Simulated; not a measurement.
`NCC(F)(F)F` + H₂O → `OCC(F)(F)F` + NH₃  (formal hydrolysis of a C–N bond)

Calculated with an electronic-structure code (gas phase, PBE0-D4/def2-TZVP geometries, no zero-point term in ΔE). CCSD(T)/CBS is the MP2 limit (def2-TZVPP, def2-QZVPP) plus CCSD(T) − MP2 in def2-TZVPP, frozen cores. This one scheme is used for every species. DFT in def2-TZVPP. HSE06 is defined as in plane-wave codes. One conformer a species, not always the lowest.

**Question.** Is it downhill or uphill in electronic energy at CCSD(T)/CBS, and by how much? (An estimate is asked.)

**Answer.** The calculation gave: Uphill: ΔE = +17.0 kJ/mol.

**Question.** What do these levels give: r2SCAN-D4, PBE0, HSE06, LC-ωPBE, RPA@PBE/def2-TZVPP, CCSD/CBS(def2)? (An estimate is asked.)

**Answer.** Computed: r2SCAN-D4 10.2, PBE0 12.3, HSE06 12.3, LC-ωPBE 13.5, RPA@PBE/def2-TZVPP 12.1, CCSD/CBS(def2) 17.0 kJ/mol.

Largest T1 diagnostic among the species: 0.011.

From BLYP to BHLYP (50 % exact exchange), in def2-TZVPP and without D4, ΔE moves by +4.4 kJ/mol. In def2-TZVPP, CCSD(T) changes the Hartree–Fock value by +4.9 kJ/mol (the triples alone add −0.0 kJ/mol) and MP2 changes it by +8.3 kJ/mol.

Wall-clock times of runs on species here (3 to 10 atoms): PBE0-D4/def2-TZVPP single point (4 runs), 0.2 to 2 s each; PBE0-D4/def2-TZVP vibrational analysis (4 runs), 0.8 to 94 s each. They ran on 2 to 4 threads of various AMD EPYC and Intel Xeon processors (where recorded). Some hosts were shared, so the times are rough. The program was a development build.
